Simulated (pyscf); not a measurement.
Elementary routes open to F–GeH(F)–F + NH₃ in the gas phase (singlet surface):
A. H₂N–Ge(F)(F)–F + H₂ (Ge–H, H–N broken; Ge–N, H–H formed)
B. HF + H₂N–GeH(F)–F (F–Ge, H–N broken; F–H, Ge–N formed)

Single points on ωB97X-D3(BJ)/def2-SVP structures (PySCF, gas phase).

### Question
Rank the routes by free-energy barrier at 600 K, lowest first, for ωB97M-D3(BJ)/def2-TZVP energies (ideal gas, 1 atm, RRHO with modes under 100 cm⁻¹ raised to 100, one conformer, R ln 2 for chiral ones without a mode under 150 cm⁻¹).

### Answer
B (1.36 eV), A (2.57 eV)

Route B is the fastest of these, ahead of the next by 1.21 eV. The most stable products are those of A (ΔG = -0.07 eV), whose barrier is 1.21 eV higher: the kinetic and the thermodynamic product differ. At 1200 K B is still the fastest. A: On the reactant side the descent ends in an adduct with a Ge–N contact (not fully relaxed), 0.57 eV under the separated species and 2.33 eV under the saddle at ωB97X-D3(BJ)/def2-TZVP. B: On the reactant side the descent ends in an adduct with a Ge–N contact, 0.54 eV under the separated species and 0.98 eV under the saddle at ωB97X-D3(BJ)/def2-TZVP. On the product side the descent ends in a bound adduct, 0.38 eV under the separated species and 0.37 eV under the saddle at ωB97X-D3(BJ)/def2-TZVP. Only these routes are compared; each barrier is that of the saddle found, and lower ones may exist. Elements up to Kr have no core potential and no relativistic terms here.
